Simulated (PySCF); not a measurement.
Here is a job for PySCF.
```python
from pyscf import gto, scf, dft

mol = gto.Mole()
mol.atom = '''
    C    -0.00000000   -0.00000000   -0.15909141
    H     0.00000000    0.00000000    0.95454846
'''
mol.basis = '6-31g'
mol.charge = 1
mol.verbose = 4
mol.build()

mf = dft.RKS(mol)
mf.xc = 'blyp'
mf.kernel()
```

### Question
What does this run give for the HOMO energy, Mulliken (on the basis functions themselves) charges in atom order?

### Answer

| Property | Value |
|---|---|
| HOMO energy | -18.11 eV |
| Mulliken (on the basis functions themselves) charges in atom order | C1 0.70, H2 0.30 |
